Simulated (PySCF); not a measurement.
**AlO at other levels of theory**

What do other methods print for AlO?

The runs use PySCF 2.14.0; each script names its method and basis.

2 further runs of the same task are left out: 2 that didn't finish.

## 1. The starting structure

AlO: 2 atoms, charge 0, spin multiplicity 2.

Bond lengths: Al1–O2 1.534 Å.

## 2. The base run

input.py reads:

```python
from pyscf import gto, scf, mp

mol = gto.M(
    atom='Al 0 0 0; O 0 0 1.534',
    basis='cc-pvdz',
    charge=0,
    spin=1,
    verbose=3,
)
mf = scf.UHF(mol)
mf = mf.density_fit(auxbasis='def2-universal-jkfit')
mf = mf.newton()
mf.kernel()
mp.MP2(mf, frozen=6).kernel()
mf.dip_moment()
print('orbital energies (hartree):', [e[max(0, n-3):n+3].round(4) for e, n in zip(mf.mo_energy, mol.nelec)])
```

Started as:

```
> OMP_NUM_THREADS=1 python input.py
```

The program printed:

```text
converged SCF energy = -316.719206871917  <S^2> = 0.80329314  2S+1 = 2.0526014
E(DFUMP2) = -316.932377602729  E_corr = -0.213170730812923
E(SCS-DFUMP2) = -316.925825955183  E_corr = -0.206619083266702
Dipole moment(X, Y, Z, Debye): -0.00000,  0.00000, -2.30581
orbital energies (hartree): [array([-0.5218, -0.5218, -0.3555,  0.0597,  0.0597,  0.1421]), array([-0.475 , -0.475 , -0.3586,  0.0146,  0.0732,  0.0732])]
```

It took 0.84 s on 1 thread of Arm Neoverse V2, shared host; peak memory 0.14 GiB.

Base result: E(SCF) = -316.719207 Eh, E(MP2) − E(SCF) = -0.21317 Eh, ⟨S²⟩ = 0.803, μ = 2.31 D (of the SCF density).

The bond length is a typed value, not an optimised one.

## 3. EOM-EE

Run 1 changes step after the SCF: mp2 → eomee; frozen orbitals: 6 → none; number of roots: none → 3.

input.py, as its differences from that of step 2:

```diff
@@ -1,2 +1,2 @@
-from pyscf import gto, scf, mp
+from pyscf import gto, scf, cc
 
@@ -13,3 +13,6 @@
 mf.kernel()
-mp.MP2(mf, frozen=6).kernel()
+mycc = cc.CCSD(mf)
+mycc.kernel()
+e = mycc.eeccsd(nroots=3)[0]
+print('roots (eV) =', (e*27.211386).round(3))
 mf.dip_moment()
```

Started as:

```
> OMP_NUM_THREADS=1 python input.py
```

The program printed:

```text
converged SCF energy = -316.719206871917  <S^2> = 0.80329314  2S+1 = 2.0526014
E(UCCSD) = -316.9673743049482  E_corr = -0.2481674330317163
roots (eV) = [0.037 1.248 2.726]
Dipole moment(X, Y, Z, Debye): -0.00000,  0.00000, -2.30581
orbital energies (hartree): [array([-0.5218, -0.5218, -0.3555,  0.0597,  0.0597,  0.1421]), array([-0.475 , -0.475 , -0.3586,  0.0146,  0.0732,  0.0732])]
```

Wall time 27 s (1 thread of Arm Neoverse V2, shared host); peak memory 0.18 GiB.

Outcome: E(SCF) = -316.719207 Eh (no change), E(CCSD) − E(SCF) = -0.24817 Eh, ⟨S²⟩ = 0.803, μ = 2.31 D, excitation roots 0.037, 1.248, 2.726 eV.

Spin-unrestricted EOM-EE roots include spin flips and other components of the reference, which can be negative or near zero.

## 4. Population analysis

Run 2 changes step after the SCF: mp2 → analyze.

input.py, as its differences from that of step 2:

```diff
@@ -1,2 +1,2 @@
-from pyscf import gto, scf, mp
+from pyscf import gto, scf
 
@@ -13,4 +13,3 @@
 mf.kernel()
-mp.MP2(mf, frozen=6).kernel()
-mf.dip_moment()
+mf.analyze()
 print('orbital energies (hartree):', [e[max(0, n-3):n+3].round(4) for e, n in zip(mf.mo_energy, mol.nelec)])
```

Started as:

```
> OMP_NUM_THREADS=1 python input.py
```

The program printed:

```text
converged SCF energy = -316.719206871917  <S^2> = 0.80329314  2S+1 = 2.0526014
**** MO energy ****
                             alpha | beta                alpha | beta
MO #1   energy= -58.4916541409774  | -58.4907988609647  occ= 1 | 1
MO #2   energy= -20.5724561164633  | -20.5373750296378  occ= 1 | 1
MO #3   energy= -4.91208000258052  | -4.91166451442076  occ= 1 | 1
MO #4   energy= -3.23122235129376  | -3.21922201186541  occ= 1 | 1
MO #5   energy= -3.21849707464275  | -3.21922201186538  occ= 1 | 1
MO #6   energy= -3.21849707464273  | -3.21791260999227  occ= 1 | 1
MO #7   energy= -1.31709567630678  | -1.18601760292778  occ= 1 | 1
MO #8   energy= -0.651312675469468 | -0.475037195957743 occ= 1 | 1
MO #9   energy= -0.521758092343046 | -0.475037195957741 occ= 1 | 1
MO #10  energy= -0.521758092343046 | -0.35861847003798  occ= 1 | 1
MO #11  energy= -0.355455211213774 | 0.0146177375516597 occ= 1 | 0
MO #12  energy= 0.059740115211534  | 0.0732219107850535 occ= 0 | 0
MO #13  energy= 0.0597401152115344 | 0.0732219107850546 occ= 0 | 0
MO #14  energy= 0.142065244853015  | 0.157168280112702  occ= 0 | 0
MO #15  energy= 0.281437568327195  | 0.31133780211908   occ= 0 | 0
MO #16  energy= 0.362374564345142  | 0.365050408798605  occ= 0 | 0
MO #17  energy= 0.362374564345145  | 0.365050408798608  occ= 0 | 0
MO #18  energy= 0.421386519314593  | 0.417478192587451  occ= 0 | 0
MO #19  energy= 0.421386519314595  | 0.417478192587452  occ= 0 | 0
MO #20  energy= 0.424303928055981  | 0.473480300648361  occ= 0 | 0
MO #21  energy= 0.525572414681247  | 0.53934990202011   occ= 0 | 0
MO #22  energy= 0.525572414681249  | 0.539349902020113  occ= 0 | 0
MO #23  energy= 0.799215534598481  | 0.81986007013      occ= 0 | 0
MO #24  energy= 1.30074151129786   | 1.37259234036894   occ= 0 | 0
MO #25  energy= 1.34445075740606   | 1.37259234036894   occ= 0 | 0
MO #26  energy= 1.34445075740607   | 1.44423471867245   occ= 0 | 0
MO #27  energy= 2.15822695809088   | 2.21090553935792   occ= 0 | 0
MO #28  energy= 2.96771689783251   | 2.9901053556997    occ= 0 | 0
MO #29  energy= 2.96771689783252   | 2.99010535569971   occ= 0 | 0
MO #30  energy= 2.98849423712459   | 3.08167468093554   occ= 0 | 0
MO #31  energy= 2.98849423712463   | 3.08167468093556   occ= 0 | 0
MO #32  energy= 3.14765799128732   | 3.23999880543347   occ= 0 | 0

To work with the spin densities directly, `use mulliken_meta_spin()` only printing them here.

 ** Mulliken spin pop alpha/beta on meta-lowdin orthogonal AOs **
 ** Mulliken Spin Density (per atom)  **
spin density of  0 Al =      0.19398
spin density of  1 O =      0.80602
 ** Mulliken pop alpha/beta on meta-lowdin orthogonal AOs **
 ** Mulliken atomic charges   ( Nelec_alpha | Nelec_beta ) **
charge of  0Al =      0.58024  (     6.30687      6.11289 )
charge of  1O =     -0.58024  (     4.69313      3.88711 )
Dipole moment(X, Y, Z, Debye): -0.00000,  0.00000, -2.30581
orbital energies (hartree): [array([-0.5218, -0.5218, -0.3555,  0.0597,  0.0597,  0.1421]), array([-0.475 , -0.475 , -0.3586,  0.0146,  0.0732,  0.0732])]
```

It took 0.98 s on 1 thread of Arm Neoverse V2, shared host.

This run: E(SCF) = -316.719207 Eh (no change), ⟨S²⟩ = 0.803, μ = 2.31 D.

## 5. CCSD(T)

Run 3 changes step after the SCF: mp2 → ccsd(t).

input.py, as its differences from that of step 2:

```diff
@@ -1,2 +1,2 @@
-from pyscf import gto, scf, mp
+from pyscf import gto, scf, cc
 
@@ -13,3 +13,5 @@
 mf.kernel()
-mp.MP2(mf, frozen=6).kernel()
+mycc = cc.CCSD(mf, frozen=6)
+mycc.kernel()
+mycc.ccsd_t()
 mf.dip_moment()
```

Started as:

```
> OMP_NUM_THREADS=1 python input.py
```

The program printed:

```text
converged SCF energy = -316.719206871917  <S^2> = 0.80329314  2S+1 = 2.0526014
E(UCCSD) = -316.9610901192503  E_corr = -0.2418832473337524
UCCSD(T) correction = -0.00841785797504853
Dipole moment(X, Y, Z, Debye): -0.00000,  0.00000, -2.30581
orbital energies (hartree): [array([-0.5218, -0.5218, -0.3555,  0.0597,  0.0597,  0.1421]), array([-0.475 , -0.475 , -0.3586,  0.0146,  0.0732,  0.0732])]
```

It took 2.8 s on 1 thread of Arm Neoverse V2, shared host.

This run: E(SCF) = -316.719207 Eh (no change), E(CCSD) − E(SCF) = -0.24188 Eh, (T) = -0.00842 Eh, ⟨S²⟩ = 0.803, μ = 2.31 D (of the SCF density).

## 6. EOM-IP

Run 4 changes step after the SCF: mp2 → eomip; frozen orbitals: 6 → none; number of roots: none → 3.

input.py, as its differences from that of step 2:

```diff
@@ -1,2 +1,2 @@
-from pyscf import gto, scf, mp
+from pyscf import gto, scf, cc
 
@@ -13,3 +13,6 @@
 mf.kernel()
-mp.MP2(mf, frozen=6).kernel()
+mycc = cc.CCSD(mf)
+mycc.kernel()
+e = mycc.ipccsd(nroots=3)[0]
+print('roots (eV) =', (e*27.211386).round(3))
 mf.dip_moment()
```

Started as:

```
> OMP_NUM_THREADS=1 python input.py
```

The program printed:

```text
converged SCF energy = -316.719206871917  <S^2> = 0.80329314  2S+1 = 2.0526014
E(UCCSD) = -316.9673743049482  E_corr = -0.2481674330317163
roots (eV) = [ 9.562 10.617 11.067]
Dipole moment(X, Y, Z, Debye): -0.00000,  0.00000, -2.30581
orbital energies (hartree): [array([-0.5218, -0.5218, -0.3555,  0.0597,  0.0597,  0.1421]), array([-0.475 , -0.475 , -0.3586,  0.0146,  0.0732,  0.0732])]
```

Run time: 4.8 s. Hardware: 1 thread of Arm Neoverse V2, shared host.

Outcome: E(SCF) = -316.719207 Eh (no change), E(CCSD) − E(SCF) = -0.24817 Eh, ⟨S²⟩ = 0.803, μ = 2.31 D, ionisation roots 9.562, 10.617, 11.067 eV.

## 7. Comparison

| run | E(SCF) (hartree) | from base (eV) | gap, α spin (eV) | SCF dipole (D) | after the SCF |
| --- | --- | --- | --- | --- | --- |
| base | -316.719207 | 0 | 11.30 | 2.31 | MP2 correlation -5.801 eV, core frozen |
| EOM-EE | -316.719207 | 0.0000 | 11.30 | 2.31 | CCSD correlation -6.753 eV, first root 0.04 eV |
| population analysis | -316.719207 | 0.0000 | 11.30 | 2.31 | n/a |
| CCSD(T) | -316.719207 | 0.0000 | 11.30 | 2.31 | CCSD(T) correlation -6.811 eV, core frozen |
| EOM-IP | -316.719207 | 0.0000 | 11.30 | 2.31 | CCSD correlation -6.753 eV, first root 9.56 eV |

Wall time on 1 thread of Arm Neoverse V2, shared host, start-up included: base 0.84 s; EOM-EE 27 s; population analysis 0.98 s; CCSD(T) 2.8 s; EOM-IP 4.8 s.

On the same reference and core, CCSD(T) gains 6.81 eV in 2.8 s; MP2 reaches 85 % of that in 0.84 s. The dearest run is “EOM-EE”, at 27 s against 0.84 s.
